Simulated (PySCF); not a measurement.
# CH3P (SMILES C=P): B2PLYP/STO-3G

Aim: the vertical singlet–triplet gap of CH3P at B2PLYP/STO-3G, from 2 runs. The job is set up through a Python script.

Program for the calculation: PySCF 2.14.0.

7 further runs of the same task are left out: 7 set aside as unsound or not needed.

**1. The molecule**

The species is CH3P (5 atoms), meant as a singlet with charge 0. SMILES: `C=P`. The coordinates come from a GFN2-xTB relaxation.

Bond lengths: C1–P2 1.663 Å, C1–H3 1.078 Å, C1–H4 1.077 Å, P2–H5 1.408 Å. Angles: C1–P2–H5 97.7°, P2–C1–H3 119.7°, P2–C1–H4 124.4°, H3–C1–H4 115.8°.

**2. A single-point energy at B2PLYP/STO-3G**

Input file input.py:

```python
from pyscf import gto, dft, mp

system = gto.M(
    atom='''
C     -0.407217    -0.931295     0.172041
P      1.408299     1.467788     1.079846
H     -0.603673    -2.561486     1.377950
H     -1.437798    -0.995470    -1.581361
H      1.040389     3.020463    -1.048477
''',
    max_memory=1860,
    unit='bohr',
    spin=0,
    basis='sto-3g',
    verbose=3,
)

myscf = dft.RKS(system)
myscf.xc = '0.53*HF + 0.47*B88, 0.73*LYP'
myscf.conv_tol = 1e-10
myscf.grids.level = 5
myscf.kernel()
if not myscf.converged:
    myscf = myscf.newton().run(myscf.mo_coeff, myscf.mo_occ)

pt = mp.MP2(myscf, frozen=6).run()
e_tot = myscf.e_tot + 0.27 * pt.e_corr
print('PT2 part  %.8f' % (0.27 * pt.e_corr))
print('E(%s) = %.9f' % ('B2PLYP', e_tot))
```

Started as:

```sh
$ OMP_NUM_THREADS=1 python input.py
```

Log:

```text
converged SCF energy = -376.59860416899
E(RMP2) = -376.753644399914  E_corr = -0.155040230923908
E(SCS-RMP2) = -376.765512069201  E_corr = -0.166907900210957
PT2 part  -0.04186086
E(B2PLYP) = -376.640465031
```

Wall time 3.6 s (1 thread of Intel Xeon Platinum 8259CL at 2.50GHz (Skylake/Cascade Lake), shared host); peak memory 0.19 GiB.

**3. The triplet at the same level**

Input file job.py:

```python
from pyscf import gto, dft, mp

mol = gto.M(
    atom='''
C   -0.215490  -0.492820   0.091040
P    0.745240   0.776720   0.571430
H   -0.319450  -1.355480   0.729180
H   -0.760850  -0.526780  -0.836820
H    0.550550   1.598360  -0.554830
''',
    spin=2,
    basis='sto-3g',
    max_memory=1860,
    verbose=3,
)

mf = dft.UKS(mol, xc='0.53*HF + 0.47*B88, 0.73*LYP')
mf.grids.level = 5
mf.conv_tol = 1e-10
mf.kernel()
if not mf.converged:
    mf = mf.newton().run(mf.mo_coeff, mf.mo_occ)

pt = mp.MP2(mf, frozen=6).run()
e_final = mf.e_tot + 0.27 * pt.e_corr
print('PT2 part  %.8f' % (0.27 * pt.e_corr))
print('E = %.10f Eh' % e_final)
```

Started as:

```sh
$ OMP_NUM_THREADS=1 python job.py
```

Log:

```text
WARN: HOMO 0.0098096624148879 >= LUMO -0.22582241518925

converged SCF energy = -376.504216753142  <S^2> = 2.0078734  2S+1 = 3.0052443
E(UMP2) = -376.573880121308  E_corr = -0.0696633681658542
E(SCS-UMP2) = -376.58414013626  E_corr = -0.0799233831179976
PT2 part  -0.01880911
E = -376.5230258625 Eh
```

Run time: 5.7 s. Hardware: 1 thread of Intel Xeon Platinum 8259CL at 2.50GHz (Skylake/Cascade Lake), shared host; peak memory 0.2 GiB.

**4. Summary of results**

At B2PLYP/STO-3G, 6 core orbitals frozen:

| quantity | value |
| --- | --- |
| singlet: total energy | -376.64047 Eh |
| singlet: dipole moment (SCF part) | 0.37 D |
| singlet: HOMO energy (SCF part's orbitals) | -5.69 eV |
| singlet: LUMO energy (SCF part's orbitals) | 3.80 eV |
| singlet: HOMO–LUMO gap (SCF part's orbitals) | 9.50 eV |
| triplet: total energy | -376.52303 Eh |
| triplet: dipole moment (SCF part) | 0.56 D |
| triplet: HOMO energy (SCF part's orbitals) (highest over α and β) | -2.94 eV |
| triplet: LUMO energy (SCF part's orbitals) (lowest over α and β) | 1.21 eV |
| triplet: ⟨S²⟩ | 2.008 |
| vertical energy of the triplet above the singlet | 3.196 eV |

What this shows: At this shape the triplet lies 3.20 eV (74 kcal/mol) above the singlet. In a minimal basis such a difference can be off by several eV, whatever the method. Mulliken charges (singlet) run from -0.35 on C1 to +0.34 on P2.
